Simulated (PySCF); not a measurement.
Isomers of C5H8. All species are isolated molecules in the gas phase. One relaxed conformer stands for each flexible species; it need not be the lowest. Strings in code marks are SMILES.

The numbers are results of PBE-D3(BJ)/def2-TZVP // B3LYP-D3(BJ)/def2-TZVP run with PySCF, not measurements. 

```tsv
species	HOMO (eV)	HOMO–LUMO gap (eV)
`CC(C)C#C`	-6.44	6.47
`C=C1C[C@@H]1C`	-6.25	5.41
`CCC1C=C1` (C–C–C–C torsion 147°)	___	___
`C[C@]12C[C@H]1C2`	-5.56	6.26
`C(CCC)#C`	-6.43	6.52
`C=C=C(C)C`	-5.75	___
```

**Question.** What belongs in the gaps?

**Answer.** 
- `CCC1C=C1` (C–C–C–C torsion 147°), HOMO (eV): -6.03
- `CCC1C=C1` (C–C–C–C torsion 147°), HOMO–LUMO gap (eV): 5.06
- `C=C=C(C)C`, HOMO–LUMO gap (eV): 5.29
